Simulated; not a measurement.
Rock-salt YN was calculated with Hartree–Fock (PAW).

Run with plane-wave cutoff 460 eV, 10×10×10 k mesh, Fermi–Dirac smearing 0.01 eV, scalar-relativistic PAW data made under PBE.

Cell (relaxed at this level):

```
CELL_PARAMETERS angstrom
      0.00000     2.48067     2.48067
      2.48067     0.00000     2.48067
      2.48067     2.48067     0.00000
ATOMIC_POSITIONS crystal
  Y  0.00000 0.00000 0.00000
  N  0.50000 0.50000 0.50000
```

**Question.** Give the computed smallest direct gap on the k points sampled, bulk modulus B0, pressure derivative B′ of the bulk modulus and direct gap at Γ.

**Answer.** 
- smallest direct gap on the k points sampled: 8.48 eV
- bulk modulus B0: 171 GPa
- pressure derivative B′ of the bulk modulus: 4.1
- direct gap at Γ: 11.48 eV

Spin–orbit coupling is not included.
